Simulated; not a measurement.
Each of the bonds N1–H2, N1–H3, N1–H4 of NH3 (SMILES N) is stretched (multiplicity 1, the rest rigid).
Geometry at rest (charge 0, multiplicity 1):
```xyz
4

N      0.00036    -0.00091     0.11165
H     -0.58557    -0.73738    -0.26462
H     -0.34891     0.87822    -0.25226
H      0.93195    -0.13449    -0.26464
```

Cores are frozen in the correlated methods.

Codes used: unnamed code (Gaussian orbitals). Each number belongs to the level named beside it.

Natural occupations of CASSCF(6,6)/cc-pVTZ:

```json
[
 {"R (Å)": "1.014", "occupations": "1.979 1.979 1.979 0.022 0.020 0.020"},
 {"R (Å)": "1.774", "occupations": "1.764 1.764 1.710 0.302 0.230 0.230"},
 {"R (Å)": "3.243", "occupations": "1.083 1.083 1.046 0.954 0.917 0.917"}
]
```

Question: Count the electrons that have left the 3 most occupied orbitals, and the effectively unpaired electrons Σ min(n, 2 − n).

Answer: 
- R = 1.014 Å: 0.06 electrons in the weakly occupied orbitals, 0.13 unpaired
- R = 1.774 Å: 0.76 electrons in the weakly occupied orbitals, 1.52 unpaired
- R = 3.243 Å: 2.79 electrons in the weakly occupied orbitals, 5.58 unpaired
Each bonding pair that breaks into one electron on either fragment adds two; pairs that stay whole add only the little that their own correlation moves into empty orbitals.

The program is a code for electronic structure.
